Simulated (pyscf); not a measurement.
Elementary routes open to `[OH][In]` [singlet] + `[OH][SiH3]` in the gas phase (singlet surface):
A. `[OH][SiH2][O][In]` [singlet] + `[H][H]` (In–O, H–O, H–Si broken; In–O, H–H, O–Si formed)
B. `[OH][InH][O][SiH3]` (H–O broken; In–O, H–In formed)

Single points on ωB97X-D3(BJ)/def2-SVP structures (PySCF, gas phase).

Task: Rank the routes by free-energy barrier at 900 K, lowest first, for ωB97M-D3(BJ)/def2-TZVP energies (ideal gas, 1 atm, RRHO with modes under 100 cm⁻¹ raised to 100, one conformer, R ln 2 for chiral ones without a mode under 150 cm⁻¹).

Result: A (174.9 kJ/mol), B (315.9 kJ/mol)

Route A is the fastest of these, ahead of the next by 141.0 kJ/mol. The most stable products are those of A (ΔG = -103.6 kJ/mol), so kinetics and thermodynamics agree. At 298 K A is still the fastest. A: On the reactant side the descent ends in an adduct with a In–O, O–Si contact, 81.5 kJ/mol under the separated species and 92.1 kJ/mol under the saddle at ωB97X-D3(BJ)/def2-TZVP. On the product side the descent ends in an adduct with a In–Si contact, 4.3 kJ/mol under the separated species and 157.6 kJ/mol under the saddle at ωB97X-D3(BJ)/def2-TZVP. B: On the reactant side the descent ends in an adduct with a In–O, O–Si contact (not fully relaxed), 80.4 kJ/mol under the separated species and 267.9 kJ/mol under the saddle at ωB97X-D3(BJ)/def2-TZVP. Only these routes are compared; each barrier is that of the saddle found, and lower ones may exist. Elements past Kr carry the def2 core potentials, without spin-orbit coupling.
